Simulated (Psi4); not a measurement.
**SClO2F (sulfuryl chloride fluoride): M06-2X/def2-SVP**

Aim: the vertical singlet–triplet gap of SClO2F (sulfuryl chloride fluoride) at M06-2X/def2-SVP, from 2 runs. 

The results are computed with Psi4 1.11.

## 1. The molecule

SClO2F has 5 atoms, charge 0, and is taken as a singlet. As SMILES, `O=S(=O)(F)Cl`. The shape is that of a PBE0-D4/def2-TZVP optimisation.

Bond lengths: O1–S2 1.410 Å, S2–O3 1.410 Å, S2–F4 1.551 Å, S2–Cl5 1.994 Å. Angles: O1–S2–O3 123.8°, O1–S2–F4 107.1°, O1–S2–Cl5 108.9°, O3–S2–F4 107.1°, O3–S2–Cl5 108.9°, F4–S2–Cl5 97.8°.

## 2. The energy at M06-2X/def2-SVP

clfo2s.json reads:

```json
{
 "schema_name": "qcschema_input",
 "schema_version": 1,
 "molecule": {
  "schema_name": "qcschema_molecule",
  "schema_version": 2,
  "symbols": ["O", "S", "O", "F", "Cl"],
  "geometry": [-0.23345677, -0.30743954, 2.84027726, 0.18936945, -0.27427485, 0.21006196, 2.18830285, -1.56646957, -0.98673939, -2.29543143, -1.15038968, -1.07410143, 0.15119699, 3.29859254, -0.98949839],
  "molecular_charge": 0,
  "molecular_multiplicity": 1,
  "fix_symmetry": "c1"
 },
 "driver": "energy",
 "model": {
  "method": "m06-2x",
  "basis": "def2-SVP"
 },
 "keywords": {
  "puream": true,
  "e_convergence": 1e-09,
  "d_convergence": 1e-08,
  "scf_type": "pk",
  "dft_radial_points": 99,
  "dft_spherical_points": 590,
  "scf_properties": ["MAYER_INDICES", "WIBERG_LOWDIN_INDICES", "MULLIKEN_CHARGES"]
 }
}
```

Run with:

```console
$ psi4 --qcschema clfo2s.json -n 1 --memory 2200MB
```

stdout, shortened:

```text
[...]
  Running in c1 symmetry.
[...]
  Nuclear repulsion =  344.673644086620698
[...]
  Multiplicity = 1
[...]
  Nalpha       = 29
  Nbeta        = 29
[...]
    Number of basis functions: 78
[...]
   @RKS iter   1: -1107.71608696722365    7.94458e-01   1.10144e-02 DIIS/ADIIS
[...]
   @RKS iter  13: -1108.00349766923250   -2.27374e-12   2.91673e-09 DIIS
[...]
    Orbital Energies [Eh]
    ---------------------
    Doubly Occupied:
       1A   -102.700880     2A    -90.230704     3A    -25.334884
       4A    -19.691208     5A    -19.691192     6A     -9.874084
       7A     -8.562185     8A     -7.601162     9A     -7.593360
      10A     -7.593124    11A     -6.487312    12A     -6.486008
      13A     -6.484734    14A     -1.451615    15A     -1.287587
      16A     -1.199317    17A     -1.013421    18A     -0.795090
      19A     -0.695104    20A     -0.655820    21A     -0.648447
      22A     -0.583307    23A     -0.568504    24A     -0.510916
      25A     -0.490458    26A     -0.471381    27A     -0.447397
      28A     -0.441592    29A     -0.420576
[...]
  @RKS Final Energy: -1108.00349766923250
   => Energetics <=
    Nuclear Repulsion Energy =            344.6736440866206976
    One-Electron Energy =               -2213.6587932684687985
    Two-Electron Energy =                 799.8389857532564520
    DFT Exchange-Correlation Energy =     -38.8573342406407676
    Empirical Dispersion Energy =           0.0000000000000000
    VV10 Nonlocal Energy =                  0.0000000000000000
    Total Energy =                      -1108.0034976692322743
[...]
 Multipole Moments:
 ------------------------------------------------------------------------------------
     Multipole            Electronic (a.u.)      Nuclear  (a.u.)        Total (a.u.)
 ------------------------------------------------------------------------------------
 L = 1.  Multiply by 2.5417464519 to convert [e a0] to [Debye]
 Dipole X            :         -1.3067793            1.0720731           -0.2347062
 Dipole Y            :          1.0699926           -0.5844246            0.4855680
 Dipole Z            :         -1.1789704            0.8706793           -0.3082911
 Magnitude           :                                                    0.6212139
[...]
  Mulliken Charges: (a.u.)
   Center  Symbol    Alpha    Beta     Spin     Total
       1     O     4.19400  4.19400  0.00000 -0.38800
       2     S     7.44472  7.44472  0.00000  1.11057
       3     O     4.19400  4.19400  0.00000 -0.38799
       4     F     4.63792  4.63792  0.00000 -0.27585
       5    CL     8.52936  8.52936  0.00000 -0.05873
   Total alpha = 29.00000, Total beta = 29.00000, Total charge = -0.00000
  Mayer Bond Indices:
[...]
```

The result, in JSON:

```text
{
 "driver": "energy",
 "model": {
  "method": "m06-2x",
  "basis": "def2-SVP"
 },
 "success": true,
 "return_result": -1108.0034976692325,
 "properties": {
  "calcinfo_nbasis": 78,
  "calcinfo_nmo": 78,
  "calcinfo_nalpha": 29,
  "calcinfo_nbeta": 29,
  "calcinfo_natom": 5,
  "nuclear_repulsion_energy": 344.6736440866207,
  "return_energy": -1108.0034976692325,
  "scf_one_electron_energy": -2213.658793268469,
  "scf_two_electron_energy": 799.8389857532565,
  "scf_xc_energy": -38.85733424064077,
  "scf_dipole_moment": [-0.2347062075449564, 0.4855679928003229, -0.30829109897696183],
  "scf_total_energy": -1108.0034976692325,
  "scf_iterations": 13
 }
}
```

It took 34 s on 1 thread of Intel Xeon at 2.50GHz (Skylake/Cascade Lake), shared host; peak memory 1.5 GiB.

## 3. The triplet: energy and gradient at UM06-2X/def2-SVP

calc.py reads:

```python
import psi4

psi4.set_memory('2200 MB')
psi4.set_num_threads(1)
psi4.set_output_file('output.dat', False)

mol = psi4.geometry("""
0 3
O     -0.123540    -0.162690     1.503010
S      0.100210    -0.145140     0.111160
O      1.158000    -0.828940    -0.522160
F     -1.214690    -0.608760    -0.568390
Cl     0.080010     1.745540    -0.523620
symmetry c1
no_reorient
no_com
""")

psi4.set_options({
    'reference': 'uks',
    'puream': True,
    'e_convergence': 1e-09,
    'd_convergence': 1e-08,
    'scf_type': 'pk',
    'dft_radial_points': 99,
    'dft_spherical_points': 590,
    'maxiter': 100,
})

e_tot = psi4.gradient("m06-2x/def2-SVP")
print('gradient / Eh bohr^-1')
print(e_tot.np.round(6))
for k, v in sorted(psi4.core.scalar_variables().items()):
    print(f'{k:45s} {v:18.10f}')
```

Run with:

```console
$ python calc.py
```

output.dat, shortened:

```text
[...]
  Running in c1 symmetry.
[...]
  Nuclear repulsion =  344.673643826859063
[...]
  Multiplicity = 3
[...]
  Nalpha       = 30
  Nbeta        = 28
[...]
    Number of basis functions: 78
[...]
   @UKS iter   1: -1107.51699031014437    9.93554e-01   1.03394e-02 DIIS/ADIIS
[...]
   @UKS iter  19: -1107.77851414064048   -1.04592e-11   5.14090e-09 DIIS
[...]
   @S^2 Observed:                2.010085577E+00
[...]
  @UKS Final Energy: -1107.77851414064048
   => Energetics <=
    Nuclear Repulsion Energy =            344.6736438268590632
    One-Electron Energy =               -2214.5879278445308955
    Two-Electron Energy =                 801.0226806642918973
    DFT Exchange-Correlation Energy =     -38.8869107872606392
    Empirical Dispersion Energy =           0.0000000000000000
    VV10 Nonlocal Energy =                  0.0000000000000000
    Total Energy =                      -1107.7785141406407092
[...]
 Multipole Moments:
 ------------------------------------------------------------------------------------
     Multipole            Electronic (a.u.)      Nuclear  (a.u.)        Total (a.u.)
 ------------------------------------------------------------------------------------
 L = 1.  Multiply by 2.5417464519 to convert [e a0] to [Debye]
 Dipole X            :         -0.6856374            0.5801459           -0.1054914
 Dipole Y            :        -25.6684668           26.3428956            0.6744288
 Dipole Z            :          8.0104716           -8.2990913           -0.2886198
 Magnitude           :                                                    0.7411369
[...]
  -Total Gradient:
     Atom            X                  Y                   Z
    ------   -----------------  -----------------  -----------------
       1        0.011639931279     0.022344745839    -0.086396949249
       2        0.006507837688     0.067073361831    -0.017951125485
       3       -0.060854159165     0.060035361409     0.028157540748
       4        0.044517790925     0.034131550605     0.016941886901
       5       -0.001786393217    -0.183726570382     0.059310735150
[...]
```

The script printed:

```text
gradient / Eh bohr^-1
[[ 0.01164   0.022345 -0.086397]
 [ 0.006508  0.067073 -0.017951]
 [-0.060854  0.060035  0.028158]
 [ 0.044518  0.034132  0.016942]
 [-0.001786 -0.183727  0.059311]]
CURRENT ENERGY                                  -1107.7785141406
CURRENT REFERENCE ENERGY                        -1107.7785141406
DD SOLVATION ENERGY                                 0.0000000000
DFT FUNCTIONAL TOTAL ENERGY                     -1107.7785141406
DFT TOTAL ENERGY                                -1107.7785141406
DFT VV10 ENERGY                                     0.0000000000
DFT XC ENERGY                                     -38.8869107873
GRID ELECTRONS ALPHA                               30.0000001931
GRID ELECTRONS BETA                                28.0000001832
GRID ELECTRONS TOTAL                               58.0000003763
NUCLEAR REPULSION ENERGY                          344.6736438269
ONE-ELECTRON ENERGY                             -2214.5879278445
PCM POLARIZATION ENERGY                             0.0000000000
PE ENERGY                                           0.0000000000
SCF ITERATION ENERGY                            -1107.7785141406
SCF ITERATIONS                                     19.0000000000
SCF TOTAL ENERGY                                -1107.7785141406
TWO-ELECTRON ENERGY                               801.0226806643
XC GRID RADIAL POINTS                              99.0000000000
XC GRID SPHERICAL POINTS                          590.0000000000
XC GRID TOTAL POINTS                           270904.0000000000
```

It took 86 s on 1 thread of Intel Xeon at 2.50GHz (Skylake/Cascade Lake), shared host; peak memory 1.5 GiB.

## 4. Summary of results

Level: M06-2X/def2-SVP.

```
                                        quantity           value
                           singlet: total energy  -1108.00350 Eh
                          singlet: dipole moment          1.58 D
                            singlet: HOMO energy       -11.44 eV
                            singlet: LUMO energy        -0.68 eV
                          singlet: HOMO–LUMO gap        10.77 eV
                           triplet: total energy  -1107.77851 Eh
                          triplet: dipole moment          1.88 D
     triplet: HOMO energy (highest over α and β)        -5.35 eV
                                   triplet: ⟨S²⟩           2.010
               triplet: largest force on an atom      9.928 eV/Å
vertical energy of the triplet above the singlet        6.122 eV
```

What this shows: At this shape the triplet lies 6.12 eV (591 kJ/mol) above the singlet. Mulliken charges (singlet) run from -0.39 on O1 to +1.11 on S2.
